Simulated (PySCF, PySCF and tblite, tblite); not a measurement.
# C₄H₁₀O₂: conformers and averaged spectra, part 2 of 4

PySCF and tblite. Atoms count from 0.

## 7. Single-point energy, conformer 2: TPSS/def2-TZVP

Job settings and geometry (Å):

```
{"job": {"xc": "TPSS", "basis": "def2-TZVP", "kind": "sp"}, "charge": 0, "multiplicity": 1}
C      2.247414     0.011703     0.178769
C      1.072473    -0.913429     0.481504
O     -0.134618    -0.206910     0.721651
C     -0.858834     0.142886    -0.428507
C     -1.945436     1.121596     0.004679
O     -1.387024    -0.989418    -1.060860
H      2.085266     0.554561    -0.749253
H      2.370145     0.730220     0.985178
H      3.156948    -0.574795     0.083635
H      0.923719    -1.625999    -0.339141
H      1.264194    -1.470011     1.402712
H     -0.206676     0.601505    -1.186494
H     -2.543682     0.669520     0.792456
H     -1.489593     2.028212     0.389056
H     -2.579448     1.361258    -0.844075
H     -1.982447    -1.431954    -0.442720
```

Standard output:

```text
coarse grid: 55800 points
cycle   1  E = -308.8692538054  dE =  4.844e-01  |g| = 9.954e-01  |ddm| = 2.724e+00
cycle   2  E = -308.4852164614  dE =  3.840e-01  |g| = 1.726e+00  |ddm| = 3.726e+00
cycle   3  E = -309.0463410060  dE = -5.611e-01  |g| = 1.922e-01  |ddm| = 3.139e+00
cycle   4  E = -309.0527331605  dE = -6.392e-03  |g| = 8.005e-02  |ddm| = 1.803e-01
cycle   5  E = -309.0539773177  dE = -1.244e-03  |g| = 2.869e-02  |ddm| = 6.896e-02
cycle   6  E = -309.0541012166  dE = -1.239e-04  |g| = 1.001e-02  |ddm| = 2.937e-02
cycle   7  E = -309.0541203744  dE = -1.916e-05  |g| = 9.583e-04  |ddm| = 8.762e-03
cycle   8  E = -309.0541205473  dE = -1.729e-07  |g| = 3.749e-04  |ddm| = 1.302e-03
final grid: 120968 points
cycle   9  E = -309.0540803236  dE = -2.924e-07  |g| = 5.774e-04  |ddm| = 5.885e-03
cycle  10  E = -309.0540802249  dE =  9.868e-08  |g| = 8.881e-04  |ddm| = 1.140e-03
cycle  11  E = -309.0540803999  dE = -1.750e-07  |g| = 1.134e-04  |ddm| = 6.934e-04
cycle  12  E = -309.0540804021  dE = -2.131e-09  |g| = 2.984e-05  |ddm| = 1.156e-04
cycle  13  E = -309.0540804022  dE = -1.543e-10  |g| = 1.143e-05  |ddm| = 3.413e-05
converged SCF energy = -309.0540804022
```

Wall time 54 s (1 thread of Intel Xeon at 2.70GHz, shared host); peak memory 0.61 GiB.

This run: HOMO -6.13 eV, LUMO 0.68 eV; dipole 0.39 D.

## 8. Shieldings, conformer 3: PBE0/pcSseg-1

Job settings and geometry (Å):

```
{"job": {"xc": "PBE0", "basis": "pcSseg-1", "kind": "nmr", "pop": false}, "charge": 0, "multiplicity": 1}
C      1.981479     0.957007    -0.242107
C      1.432474    -0.461126    -0.365674
O      0.069724    -0.519488    -0.744555
C     -0.866593    -0.235302     0.258329
C     -2.203872    -0.814851    -0.198299
O     -0.962499     1.135080     0.530714
H      1.460175     1.498265     0.543156
H      3.040831     0.915322    -0.002734
H      1.852895     1.489634    -1.181369
H      1.959937    -1.001714    -1.156523
H      1.570896    -0.998359     0.583786
H     -0.554537    -0.685955     1.214704
H     -2.123851    -1.892901    -0.294785
H     -2.974164    -0.567898     0.526681
H     -2.465812    -0.395356    -1.166936
H     -1.224684     1.586585    -0.281292
```

Standard output:

```text
coarse grid: 12720 points
cycle   1  E = -308.3230697482  dE =  6.228e-01  |g| = 8.025e-01  |ddm| = 3.252e+00
cycle   2  E = -308.2452763490  dE =  7.779e-02  |g| = 1.057e+00  |ddm| = 1.264e+00
cycle   3  E = -308.4419091085  dE = -1.966e-01  |g| = 8.309e-02  |ddm| = 7.682e-01
cycle   4  E = -308.4430916646  dE = -1.183e-03  |g| = 3.244e-02  |ddm| = 7.177e-02
cycle   5  E = -308.4433159974  dE = -2.243e-04  |g| = 7.728e-03  |ddm| = 2.636e-02
cycle   6  E = -308.4433240784  dE = -8.081e-06  |g| = 3.708e-03  |ddm| = 7.270e-03
cycle   7  E = -308.4433265405  dE = -2.462e-06  |g| = 3.504e-04  |ddm| = 2.706e-03
final grid: 120968 points
cycle   8  E = -308.5004225742  dE = -3.238e-05  |g| = 1.243e-02  |ddm| = 2.245e-02
cycle   9  E = -308.5003994023  dE =  2.317e-05  |g| = 1.692e-02  |ddm| = 1.705e-02
cycle  10  E = -308.5004522079  dE = -5.281e-05  |g| = 1.165e-03  |ddm| = 1.003e-02
cycle  11  E = -308.5004524901  dE = -2.822e-07  |g| = 1.853e-04  |ddm| = 1.084e-03
cycle  12  E = -308.5004524942  dE = -4.151e-09  |g| = 1.196e-04  |ddm| = 1.910e-04
cycle  13  E = -308.5004524966  dE = -2.371e-09  |g| = 1.547e-05  |ddm| = 8.185e-05
cycle  14  E = -308.5004524967  dE = -4.479e-11  |g| = 2.461e-06  |ddm| = 1.307e-05
converged SCF energy = -308.5004524967

GIAO shielding tensors (ppm)
atom      isotropic    diamagn.    paramagn.     s11        s22        s33       span
  0 C      166.205     249.201     -82.996    148.464    166.480    183.673     35.208
  1 C      114.718     243.647    -128.929     83.187     94.582    166.386     83.199
  2 O      221.903     401.222    -179.319    170.675    234.515    260.519     89.843
  3 C       83.143     241.621    -158.478     59.494     78.775    111.159     51.665
  4 C      158.790     247.823     -89.033    136.995    151.643    187.731     50.736
  5 O      221.159     392.294    -171.135    175.662    231.734    256.080     80.419
  6 H       29.348      31.132      -1.785     24.282     30.478     33.283      9.001
  7 H       30.948      28.689       2.258     27.020     27.766     38.057     11.037
  8 H       30.444      30.450      -0.006     27.338     28.577     35.418      8.080
  9 H       27.534      29.779      -2.246     22.390     27.405     32.806     10.416
 10 H       28.063      30.962      -2.899     23.166     28.358     32.666      9.499
 11 H       27.003      31.467      -4.464     25.605     25.936     29.466      3.861
 12 H       30.344      29.377       0.967     26.377     28.229     36.426     10.049
 13 H       30.501      28.700       1.801     26.820     28.110     36.575      9.755
 14 H       30.550      30.144       0.406     27.623     29.279     34.747      7.124
 15 H       30.746      34.188      -3.442     25.964     27.389     38.885     12.921
```

Wall time 21 s (1 thread of Intel Xeon at 2.70GHz, shared host); peak memory 0.83 GiB.

In short: HOMO -7.67 eV, LUMO 1.60 eV; dipole 0.38 D.

## 9. Single-point energy, conformer 3: TPSS/def2-TZVP

Changed since step 8:

```diff
@@ -1,2 +1,2 @@
-{"job": {"xc": "PBE0", "basis": "pcSseg-1", "kind": "nmr", "pop": false}, "charge": 0, "multiplicity": 1}
+{"job": {"xc": "TPSS", "basis": "def2-TZVP", "kind": "sp"}, "charge": 0, "multiplicity": 1}
 C      1.981479     0.957007    -0.242107
```

Standard output:

```text
coarse grid: 55800 points
cycle   1  E = -308.8677142022  dE =  4.886e-01  |g| = 9.957e-01  |ddm| = 2.718e+00
cycle   2  E = -308.4891810818  dE =  3.785e-01  |g| = 1.718e+00  |ddm| = 3.482e+00
cycle   3  E = -309.0446187719  dE = -5.554e-01  |g| = 1.948e-01  |ddm| = 2.942e+00
cycle   4  E = -309.0513066214  dE = -6.688e-03  |g| = 7.969e-02  |ddm| = 1.930e-01
cycle   5  E = -309.0524919270  dE = -1.185e-03  |g| = 3.111e-02  |ddm| = 7.214e-02
cycle   6  E = -309.0526453798  dE = -1.535e-04  |g| = 9.558e-03  |ddm| = 3.016e-02
cycle   7  E = -309.0526626476  dE = -1.727e-05  |g| = 1.254e-03  |ddm| = 8.437e-03
cycle   8  E = -309.0526629698  dE = -3.222e-07  |g| = 3.284e-04  |ddm| = 1.894e-03
final grid: 120968 points
cycle   9  E = -309.0527907014  dE = -1.758e-07  |g| = 3.679e-04  |ddm| = 5.290e-03
cycle  10  E = -309.0527906839  dE =  1.751e-08  |g| = 4.623e-04  |ddm| = 8.462e-04
cycle  11  E = -309.0527907338  dE = -4.988e-08  |g| = 9.002e-05  |ddm| = 4.168e-04
cycle  12  E = -309.0527907352  dE = -1.455e-09  |g| = 1.712e-05  |ddm| = 7.271e-05
cycle  13  E = -309.0527907353  dE = -4.457e-11  |g| = 7.999e-06  |ddm| = 1.884e-05
converged SCF energy = -309.0527907353
```

It took 56 s on 1 thread of Intel Xeon at 2.70GHz, shared host; peak memory 0.62 GiB.

This run: HOMO -6.14 eV, LUMO 0.70 eV; dipole 0.40 D.

## 10. Shieldings, conformer 4: PBE0/pcSseg-1

Job settings and geometry (Å):

```
{"job": {"xc": "PBE0", "basis": "pcSseg-1", "kind": "nmr", "pop": false}, "charge": 0, "multiplicity": 1}
C     -0.025457    -2.428619     0.476331
C      0.549893    -1.028746     0.334456
O     -0.359154    -0.249246    -0.411283
C      0.051962     1.069722    -0.698254
C     -0.426810     2.041788     0.386371
O     -0.443757     1.411562    -1.951512
H     -0.981538    -2.384985     0.990287
H     -0.180805    -2.864316    -0.506463
H      0.658526    -3.053655     1.043345
H      0.708279    -0.582293     1.327835
H      1.521010    -1.063247    -0.182593
H      1.148652     1.117010    -0.789197
H     -0.170327     3.057239     0.098967
H     -1.505899     1.959099     0.496574
H      0.043928     1.808353     1.337205
H     -1.384900     1.199277    -1.963480
```

Standard output:

```text
coarse grid: 12720 points
cycle   1  E = -308.3149272886  dE =  6.292e-01  |g| = 8.145e-01  |ddm| = 3.242e+00
cycle   2  E = -308.2224396807  dE =  9.249e-02  |g| = 1.102e+00  |ddm| = 1.376e+00
cycle   3  E = -308.4373876483  dE = -2.149e-01  |g| = 8.804e-02  |ddm| = 8.605e-01
cycle   4  E = -308.4387011688  dE = -1.314e-03  |g| = 3.697e-02  |ddm| = 7.775e-02
cycle   5  E = -308.4389792496  dE = -2.781e-04  |g| = 8.703e-03  |ddm| = 2.861e-02
cycle   6  E = -308.4389897278  dE = -1.048e-05  |g| = 3.607e-03  |ddm| = 7.654e-03
cycle   7  E = -308.4389921734  dE = -2.446e-06  |g| = 3.468e-04  |ddm| = 2.803e-03
final grid: 120968 points
cycle   8  E = -308.4961390022  dE = -3.222e-05  |g| = 1.277e-02  |ddm| = 2.418e-02
cycle   9  E = -308.4961136037  dE =  2.540e-05  |g| = 1.754e-02  |ddm| = 1.758e-02
cycle  10  E = -308.4961702152  dE = -5.661e-05  |g| = 1.252e-03  |ddm| = 1.055e-02
cycle  11  E = -308.4961705486  dE = -3.334e-07  |g| = 1.760e-04  |ddm| = 1.211e-03
cycle  12  E = -308.4961705527  dE = -4.166e-09  |g| = 1.109e-04  |ddm| = 1.933e-04
cycle  13  E = -308.4961705548  dE = -2.032e-09  |g| = 1.807e-05  |ddm| = 7.840e-05
cycle  14  E = -308.4961705548  dE = -6.014e-11  |g| = 3.219e-06  |ddm| = 1.548e-05
converged SCF energy = -308.4961705548

GIAO shielding tensors (ppm)
atom      isotropic    diamagn.    paramagn.     s11        s22        s33       span
  0 C      168.801     246.948     -78.147    153.651    166.867    185.886     32.235
  1 C      119.235     246.085    -126.849     86.197    105.954    165.555     79.357
  2 O      236.521     402.606    -166.085    172.813    228.587    308.164    135.350
  3 C       85.288     239.599    -154.310     63.309     79.638    112.918     49.609
  4 C      162.113     249.606     -87.494    144.089    154.733    187.515     43.426
  5 O      236.301     389.022    -152.721    182.813    253.440    272.650     89.837
  6 H       30.327      30.017       0.311     26.340     28.861     35.781      9.440
  7 H       30.215      29.470       0.745     26.437     28.469     35.740      9.303
  8 H       30.715      28.079       2.636     26.818     27.754     37.573     10.755
  9 H       28.097      32.319      -4.222     23.137     28.707     32.448      9.311
 10 H       28.101      31.415      -3.314     24.012     27.551     32.741      8.729
 11 H       26.966      30.686      -3.720     24.967     26.549     29.382      4.415
 12 H       30.408      28.933       1.475     26.642     27.945     36.638      9.995
 13 H       30.791      30.880      -0.089     28.020     29.078     35.275      7.255
 14 H       30.227      31.315      -1.088     25.908     29.376     35.397      9.489
 15 H       30.519      33.018      -2.499     24.007     27.994     39.556     15.549
```

It took 25 s on 1 thread of Intel Xeon at 2.70GHz, shared host; peak memory 0.76 GiB.

This run: HOMO -7.45 eV, LUMO 1.52 eV; dipole 1.69 D.

## 11. Single-point energy, conformer 4: TPSS/def2-TZVP

Changed since step 10:

```diff
@@ -1,2 +1,2 @@
-{"job": {"xc": "PBE0", "basis": "pcSseg-1", "kind": "nmr", "pop": false}, "charge": 0, "multiplicity": 1}
+{"job": {"xc": "TPSS", "basis": "def2-TZVP", "kind": "sp"}, "charge": 0, "multiplicity": 1}
 C     -0.025457    -2.428619     0.476331
```

Standard output:

```text
coarse grid: 55800 points
cycle   1  E = -308.8610431527  dE =  4.952e-01  |g| = 1.006e+00  |ddm| = 2.711e+00
cycle   2  E = -308.4356085982  dE =  4.254e-01  |g| = 1.789e+00  |ddm| = 3.736e+00
cycle   3  E = -309.0408356468  dE = -6.052e-01  |g| = 2.057e-01  |ddm| = 3.170e+00
cycle   4  E = -309.0483092106  dE = -7.474e-03  |g| = 8.759e-02  |ddm| = 1.976e-01
cycle   5  E = -309.0497494242  dE = -1.440e-03  |g| = 3.082e-02  |ddm| = 7.547e-02
cycle   6  E = -309.0498987164  dE = -1.493e-04  |g| = 9.279e-03  |ddm| = 2.959e-02
cycle   7  E = -309.0499154422  dE = -1.673e-05  |g| = 1.352e-03  |ddm| = 8.799e-03
cycle   8  E = -309.0499158151  dE = -3.729e-07  |g| = 4.792e-04  |ddm| = 1.806e-03
final grid: 120968 points
cycle   9  E = -309.0500123359  dE = -5.584e-08  |g| = 7.065e-04  |ddm| = 4.351e-03
cycle  10  E = -309.0500121713  dE =  1.646e-07  |g| = 1.112e-03  |ddm| = 1.313e-03
cycle  11  E = -309.0500124488  dE = -2.775e-07  |g| = 9.835e-05  |ddm| = 7.988e-04
cycle  12  E = -309.0500124505  dE = -1.647e-09  |g| = 2.436e-05  |ddm| = 1.082e-04
cycle  13  E = -309.0500124506  dE = -1.083e-10  |g| = 5.863e-06  |ddm| = 2.678e-05
converged SCF energy = -309.0500124506
```

Wall time 72 s (1 thread of Intel Xeon at 2.70GHz, shared host); peak memory 0.62 GiB.

This run: HOMO -5.99 eV, LUMO 0.71 eV; dipole 1.54 D.

## 12. Couplings, conformer 1: B3LYP/6-31G*+pcJ-1

Job settings and geometry (Å):

```
{"job": {"xc": "B3LYP", "basis": {"default": "6-31G*", "H": "pcJ-1"}, "nuclei": ["H", "F", "P", "Si", "B"], "kind": "j"}, "charge": 0, "multiplicity": 1}
C      2.396354     0.651385     0.004712
C      1.298245    -0.345049    -0.324829
O      0.057734     0.340845    -0.339425
C     -1.049272    -0.471321    -0.614151
C     -2.240455     0.451807    -0.850613
O     -1.288714    -1.390097     0.414338
H      3.360454     0.150785     0.007776
H      2.406506     1.446885    -0.735095
H      2.218619     1.092005     0.981676
H      1.472376    -0.800083    -1.311886
H      1.268901    -1.151123     0.420828
H     -0.856829    -1.096454    -1.502110
H     -2.389459     1.079947     0.024655
H     -2.045483     1.088378    -1.707436
H     -3.131999    -0.141921    -1.029940
H     -1.484576    -0.897046     1.221318
```

Standard output:

```text
coarse grid: 12720 points
cycle   1  E = -308.8007876132  dE =  6.141e-01  |g| = 8.777e-01  |ddm| = 3.154e+00
cycle   2  E = -308.6580936029  dE =  1.427e-01  |g| = 1.241e+00  |ddm| = 1.671e+00
cycle   3  E = -308.9512168572  dE = -2.931e-01  |g| = 9.766e-02  |ddm| = 1.050e+00
cycle   4  E = -308.9529324884  dE = -1.716e-03  |g| = 4.007e-02  |ddm| = 9.678e-02
cycle   5  E = -308.9532676369  dE = -3.351e-04  |g| = 1.106e-02  |ddm| = 3.484e-02
cycle   6  E = -308.9532868664  dE = -1.923e-05  |g| = 4.228e-03  |ddm| = 1.118e-02
cycle   7  E = -308.9532905225  dE = -3.656e-06  |g| = 4.269e-04  |ddm| = 3.636e-03
final grid: 120968 points
cycle   8  E = -308.9030790548  dE = -3.981e-05  |g| = 6.906e-03  |ddm| = 1.893e-02
cycle   9  E = -308.9030746503  dE =  4.405e-06  |g| = 8.185e-03  |ddm| = 1.172e-02
cycle  10  E = -308.9030910356  dE = -1.639e-05  |g| = 7.683e-04  |ddm| = 6.246e-03
cycle  11  E = -308.9030911380  dE = -1.024e-07  |g| = 2.128e-04  |ddm| = 7.969e-04
cycle  12  E = -308.9030911460  dE = -8.034e-09  |g| = 6.255e-05  |ddm| = 2.025e-04
cycle  13  E = -308.9030911467  dE = -6.894e-10  |g| = 1.691e-05  |ddm| = 5.636e-05
converged SCF energy = -308.9030911467

Indirect spin-spin couplings (Hz)
  i      j    bonds     total        FC       PSO       DSO        SD
  6 H    7 H    2    -13.833   -13.264     2.240    -2.809         -
  6 H    8 H    2    -14.006   -13.443     2.234    -2.797         -
  6 H    9 H    3      2.209     2.302     0.332    -0.425         -
  6 H   10 H    3      2.213     2.295     0.334    -0.415         -
  6 H   11 H    5     -0.402    -0.138     0.648    -0.912         -
  6 H   12 H    6     -0.212     0.065     0.641    -0.918         -
  6 H   13 H    6     -0.265    -0.010     0.585    -0.840         -
  6 H   15 H    6     -0.263     0.006     0.602    -0.871         -
  7 H    8 H    2    -13.175   -12.679     2.122    -2.618         -
  7 H    9 H    3      5.014     5.128     0.319    -0.432         -
  7 H   10 H    3     14.254    15.199     1.877    -2.821         -
  7 H   11 H    5     -0.223    -0.007     0.477    -0.692         -
  7 H   14 H    6     -0.252     0.017     0.618    -0.887         -
  7 H   15 H    6     -0.328    -0.023     0.668    -0.974         -
  8 H    9 H    3     13.909    14.867     1.885    -2.843         -
  8 H   10 H    3      5.028     5.115     0.282    -0.369         -
  8 H   11 H    5     -0.350     0.060     0.944    -1.354         -
  8 H   13 H    6     -0.179    -0.003     0.389    -0.566         -
  8 H   14 H    6     -0.227     0.057     0.652    -0.937         -
  9 H   10 H    2     -9.081    -8.793     1.521    -1.809         -
  9 H   11 H    4      0.555    -0.113    -1.398     2.066         -
  9 H   12 H    5     -0.227     0.202     0.967    -1.395         -
  9 H   14 H    5     -0.477    -0.167     0.720    -1.030         -
  9 H   15 H    5     -0.631    -0.047     1.288    -1.872         -
 10 H   11 H    4      0.335     0.368     0.083    -0.116         -
 10 H   12 H    5     -0.324    -0.001     0.692    -1.015         -
 10 H   13 H    5     -0.357     0.081     0.987    -1.425         -
 10 H   14 H    5     -0.504    -0.123     0.869    -1.250         -
 11 H   12 H    3      9.802    10.741     1.852    -2.791         -
 11 H   13 H    3      2.608     2.605     0.188    -0.185         -
 11 H   14 H    3      2.359     2.387     0.257    -0.285         -
 11 H   15 H    3     16.088    17.556     2.996    -4.464         -
 12 H   13 H    2    -14.499   -14.073     2.047    -2.473         -
 12 H   14 H    2    -12.968   -12.495     2.108    -2.582         -
 12 H   15 H    4      0.321    -0.217    -1.172     1.710         -
 13 H   14 H    2    -13.420   -12.902     2.178    -2.696         -
 13 H   15 H    4     -1.420    -0.809     1.347    -1.957         -
 14 H   15 H    4     -0.436    -0.241     0.419    -0.614         -
```

Run time: 33 s. Hardware: 1 thread of Intel Xeon at 2.70GHz, shared host; peak memory 0.83 GiB.

Key values: HOMO -7.20 eV, LUMO 1.33 eV; dipole 0.44 D.

## 13. Couplings, conformer 2: B3LYP/6-31G*+pcJ-1

Job settings and geometry (Å):

```
{"job": {"xc": "B3LYP", "basis": {"default": "6-31G*", "H": "pcJ-1"}, "nuclei": ["H", "F", "P", "Si", "B"], "kind": "j"}, "charge": 0, "multiplicity": 1}
C      2.247414     0.011703     0.178769
C      1.072473    -0.913429     0.481504
O     -0.134618    -0.206910     0.721651
C     -0.858834     0.142886    -0.428507
C     -1.945436     1.121596     0.004679
O     -1.387024    -0.989418    -1.060860
H      2.085266     0.554561    -0.749253
H      2.370145     0.730220     0.985178
H      3.156948    -0.574795     0.083635
H      0.923719    -1.625999    -0.339141
H      1.264194    -1.470011     1.402712
H     -0.206676     0.601505    -1.186494
H     -2.543682     0.669520     0.792456
H     -1.489593     2.028212     0.389056
H     -2.579448     1.361258    -0.844075
H     -1.982447    -1.431954    -0.442720
```

Standard output:

```text
coarse grid: 12720 points
cycle   1  E = -308.7997667672  dE =  6.072e-01  |g| = 8.756e-01  |ddm| = 3.159e+00
cycle   2  E = -308.6624851496  dE =  1.373e-01  |g| = 1.229e+00  |ddm| = 1.652e+00
cycle   3  E = -308.9493279826  dE = -2.868e-01  |g| = 1.000e-01  |ddm| = 1.037e+00
cycle   4  E = -308.9511576147  dE = -1.830e-03  |g| = 3.967e-02  |ddm| = 9.801e-02
cycle   5  E = -308.9515008165  dE = -3.432e-04  |g| = 1.016e-02  |ddm| = 3.462e-02
cycle   6  E = -308.9515159898  dE = -1.517e-05  |g| = 4.547e-03  |ddm| = 1.060e-02
cycle   7  E = -308.9515201018  dE = -4.112e-06  |g| = 3.289e-04  |ddm| = 3.764e-03
final grid: 120968 points
cycle   8  E = -308.9015217933  dE = -4.140e-05  |g| = 6.669e-03  |ddm| = 2.039e-02
cycle   9  E = -308.9015172039  dE =  4.589e-06  |g| = 8.031e-03  |ddm| = 1.142e-02
cycle  10  E = -308.9015329474  dE = -1.574e-05  |g| = 8.053e-04  |ddm| = 6.216e-03
cycle  11  E = -308.9015330601  dE = -1.127e-07  |g| = 2.252e-04  |ddm| = 8.203e-04
cycle  12  E = -308.9015330691  dE = -9.019e-09  |g| = 6.241e-05  |ddm| = 2.099e-04
cycle  13  E = -308.9015330697  dE = -6.502e-10  |g| = 2.273e-05  |ddm| = 6.056e-05
converged SCF energy = -308.9015330697

Indirect spin-spin couplings (Hz)
  i      j    bonds     total        FC       PSO       DSO        SD
  6 H    7 H    2    -12.637   -12.171     2.076    -2.542         -
  6 H    8 H    2    -14.438   -13.940     2.160    -2.658         -
  6 H    9 H    3      5.061     5.114     0.205    -0.259         -
  6 H   10 H    3     14.360    15.317     1.879    -2.836         -
  6 H   11 H    5      0.474    -0.401    -2.079     2.954         -
  6 H   12 H    6     -0.220     0.065     0.646    -0.931         -
  6 H   15 H    6     -0.343     0.094     0.967    -1.405         -
  7 H    8 H    2    -14.118   -13.576     2.217    -2.759         -
  7 H    9 H    3     13.569    14.495     1.848    -2.774         -
  7 H   10 H    3      4.533     4.646     0.360    -0.473         -
  7 H   12 H    6     -0.210    -0.016     0.426    -0.621         -
  7 H   14 H    6     -0.241     0.010     0.572    -0.822         -
  7 H   15 H    6     -0.431    -0.016     0.941    -1.356         -
  8 H    9 H    3      1.701     1.770     0.326    -0.395         -
  8 H   10 H    3      2.621     2.698     0.343    -0.420         -
  8 H   11 H    5     -0.359    -0.159     0.471    -0.671         -
  8 H   12 H    6     -0.175     0.155     0.777    -1.108         -
  8 H   13 H    6     -0.265    -0.008     0.592    -0.850         -
  8 H   15 H    6     -0.362     0.020     0.867    -1.248         -
  9 H   10 H    2    -12.431   -12.043     1.608    -1.996         -
  9 H   11 H    4      0.310     0.087    -0.507     0.730         -
  9 H   12 H    5     -0.367    -0.000     0.803    -1.170         -
  9 H   13 H    5     -0.395     0.022     0.941    -1.359         -
  9 H   14 H    5     -0.520    -0.154     0.830    -1.196         -
 10 H   11 H    4     -1.240    -0.594     1.361    -2.006         -
 10 H   12 H    5     -0.297    -0.052     0.552    -0.798         -
 10 H   13 H    5     -0.250     0.089     0.760    -1.098         -
 10 H   14 H    5     -0.221     0.230     1.040    -1.492         -
 11 H   12 H    3      9.698    10.629     1.830    -2.761         -
 11 H   13 H    3      2.791     2.758     0.118    -0.085         -
 11 H   14 H    3      2.197     2.222     0.247    -0.271         -
 11 H   15 H    3     16.017    17.480     2.974    -4.436         -
 12 H   13 H    2    -14.521   -14.094     2.042    -2.469         -
 12 H   14 H    2    -12.921   -12.448     2.103    -2.577         -
 12 H   15 H    4      0.314    -0.203    -1.122     1.640         -
 13 H   14 H    2    -13.416   -12.903     2.169    -2.682         -
 13 H   15 H    4     -1.406    -0.788     1.357    -1.974         -
 14 H   15 H    4     -0.432    -0.242     0.406    -0.596         -
```

It took 30 s on 1 thread of Intel Xeon at 2.70GHz, shared host; peak memory 0.84 GiB.

Key values: HOMO -7.15 eV, LUMO 1.34 eV; dipole 0.36 D.

(Continued in part 3 of 4.)
